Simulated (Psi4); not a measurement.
**Si2H5 (SMILES [SiH2][SiH3]) at U-wB97X-D/def2-SVP (sweep point 1)**

What is the vertical doublet–quartet gap of Si2H5 at U-wB97X-D/def2-SVP (sweep point 1)? 

The calculation is run with Psi4 1.11.

## (1) The structure to begin with

The species is Si2H5 (7 atoms), meant as a doublet with charge 0. SMILES: `[SiH2][SiH3]`. Geometry: relaxed at PBE0-D4/def2-TZVP.

Bond lengths: Si1–Si2 2.324 Å, Si1–H3 1.489 Å, Si1–H4 1.488 Å, Si2–H5 1.487 Å, Si2–H6 1.490 Å, Si2–H7 1.487 Å. Angles: Si1–Si2–H5 109.0°, Si1–Si2–H6 112.7°, Si1–Si2–H7 109.0°, Si2–Si1–H3 114.5°, Si2–Si1–H4 114.5°, H5–Si2–H6 108.5°, H5–Si2–H7 109.1°, H6–Si2–H7 108.5°, H3–Si1–H4 109.9°.

## (2) A single-point energy at U-wB97X-D/def2-SVP (sweep point 1)

The input, input.in:

```
memory 1600 MB

molecule system {
  0 2
  Si    -0.209600    -1.361200    -0.191100
  Si     0.357900     0.889200    -0.062000
  H     -0.002600    -2.123900     1.070300
  H     -1.573600    -1.624600    -0.725600
  H      0.210000     1.502800    -1.408000
  H     -0.495800     1.643100     0.898600
  H      1.774900     1.006800     0.372200
  units angstrom
  symmetry c1
}

set reference uks
set puream true
set scf_type pk
set dft_radial_points 99
set dft_spherical_points 590
set maxiter 150

energy("wb97x-d/def2-SVP")
```

Run with:

```
psi4 input.in input.out -n 1
```

input.out:

```text
[...]
  Running in c1 symmetry.
[...]
  Nuclear repulsion =   82.797384022765954
[...]
  Multiplicity = 2
[...]
  Nalpha       = 17
  Nbeta        = 16
[...]
    Number of basis functions: 61
[...]
   @UKS iter   1:  -581.71686787084991   -5.80262e-01   2.28226e-03 ADIIS/DIIS
[...]
   @UKS iter   8:  -581.73574576265059   -2.37258e-08   3.67715e-07 DIIS
[...]
   @S^2 Observed:                7.526756233E-01
[...]
    Orbital Energies [Eh]
    ---------------------
    Alpha Occupied:
       1A    -66.264836     2A    -66.262926     3A     -5.403258
       4A     -5.400740     5A     -3.754718     6A     -3.749088
       7A     -3.749050     8A     -3.748324     9A     -3.747848
      10A     -3.747772    11A     -0.667601    12A     -0.594590
      13A     -0.453915    14A     -0.442407    15A     -0.425716
      16A     -0.391392    17A     -0.290856
    Alpha Virtual:
      18A      0.078424    19A      0.097678    20A      0.103828
      21A      0.138687    22A      0.150702    23A      0.151222
      24A      0.250377    25A      0.318703    26A      0.370157
[...]
  @UKS Final Energy:  -581.73574576265059
   => Energetics <=
    Nuclear Repulsion Energy =             82.7973840227659537
    One-Electron Energy =                -969.6974147334527743
    Two-Electron Energy =                 336.5755445389998499
    DFT Exchange-Correlation Energy =     -31.4093599098493570
    Empirical Dispersion Energy =          -0.0018996811141484
    VV10 Nonlocal Energy =                  0.0000000000000000
    Total Energy =                       -581.7357457626504811
[...]
 Multipole Moments:
 ------------------------------------------------------------------------------------
     Multipole            Electronic (a.u.)      Nuclear  (a.u.)        Total (a.u.)
 ------------------------------------------------------------------------------------
 L = 1.  Multiply by 2.5417464519 to convert [e a0] to [Debye]
 Dipole X            :          0.3865432           -0.3934292           -0.0068860
 Dipole Y            :         -1.3347858            1.3612984            0.0265126
 Dipole Z            :         -0.7085129            0.7220243            0.0135114
 Magnitude           :                                                    0.0305433
[...]
```

It took 7.8 s on 1 thread of AMD EPYC 9R45 (Zen 5), shared host; peak memory 0.83 GiB.

## (3) The quartet

The input, input.dat:

```
memory 1600 MB

molecule {
  0 4
  Si    -0.209600    -1.361200    -0.191100
  Si     0.357900     0.889200    -0.062000
  H     -0.002600    -2.123900     1.070300
  H     -1.573600    -1.624600    -0.725600
  H      0.210000     1.502800    -1.408000
  H     -0.495800     1.643100     0.898600
  H      1.774900     1.006800     0.372200
  units angstrom
  symmetry c1
}

set basis def2-SVP
set reference uks
set puream true
set scf_type pk
set dft_radial_points 99
set dft_spherical_points 590
set maxiter 150

energy("wb97x-d")
print_variables()
```

Run with:

```
psi4 input.dat output.dat -n 1
```

output.dat:

```text
[...]
  Running in c1 symmetry.
[...]
  Nuclear repulsion =   82.797384022765954
[...]
  Multiplicity = 4
[...]
  Nalpha       = 18
  Nbeta        = 15
[...]
    Number of basis functions: 61
[...]
   @UKS iter   1:  -581.46361682642771   -3.27011e-01   2.03833e-03 ADIIS/DIIS
[...]
   @UKS iter   9:  -581.48327939536728   -1.72241e-07   9.71560e-07 DIIS
[...]
   @S^2 Observed:                3.753685681E+00
[...]
    Orbital Energies [Eh]
    ---------------------
    Alpha Occupied:
       1A    -66.307754     2A    -66.302763     3A     -5.440282
       4A     -5.434556     5A     -3.792456     6A     -3.790455
       7A     -3.788125     8A     -3.783636     9A     -3.780506
      10A     -3.779252    11A     -0.706537    12A     -0.616030
      13A     -0.476163    14A     -0.458660    15A     -0.446301
      16A     -0.445332    17A     -0.311584    18A     -0.134315
    Alpha Virtual:
      19A      0.072247    20A      0.085495    21A      0.125419
      22A      0.126486    23A      0.138933    24A      0.238163
      25A      0.298408    26A      0.357667    27A      0.360641
[...]
  @UKS Final Energy:  -581.48327939536728
   => Energetics <=
    Nuclear Repulsion Energy =             82.7973840227659537
    One-Electron Energy =                -968.5713961219671546
    Two-Electron Energy =                 335.6795849413808810
    DFT Exchange-Correlation Energy =     -31.3869525564327425
    Empirical Dispersion Energy =          -0.0018996811141484
    VV10 Nonlocal Energy =                  0.0000000000000000
    Total Energy =                       -581.4832793953672763
[...]
 Multipole Moments:
 ------------------------------------------------------------------------------------
     Multipole            Electronic (a.u.)      Nuclear  (a.u.)        Total (a.u.)
 ------------------------------------------------------------------------------------
 L = 1.  Multiply by 2.5417464519 to convert [e a0] to [Debye]
 Dipole X            :          0.3608663           -0.3934292           -0.0325629
 Dipole Y            :         -1.3482626            1.3612984            0.0130358
 Dipole Z            :         -0.6898026            0.7220243            0.0322217
 Magnitude           :                                                    0.0476289
[...]
```

Run time: 8.4 s. Hardware: 1 thread of AMD EPYC 9R45 (Zen 5), shared host; peak memory 0.83 GiB.

## (4) Outcome

At U-wB97X-D/def2-SVP (sweep point 1):

| quantity | value |
| --- | --- |
| doublet: total energy | -581.73575 Eh |
| doublet: dipole moment | 0.08 D |
| doublet: HOMO energy (highest over α and β) | -7.91 eV |
| doublet: LUMO energy (lowest over α and β) | -1.39 eV |
| doublet: dispersion energy | -4.99 kJ/mol |
| doublet: ⟨S²⟩ | 0.753 |
| quartet: total energy | -581.48328 Eh |
| quartet: dipole moment | 0.12 D |
| quartet: HOMO energy (highest over α and β) | -3.65 eV |
| quartet: dispersion energy | -4.99 kJ/mol |
| quartet: ⟨S²⟩ | 3.754 |
| vertical energy of the quartet above the doublet | 6.870 eV |

**Reading.** At this shape the quartet lies 6.87 eV (663 kJ/mol) above the doublet.
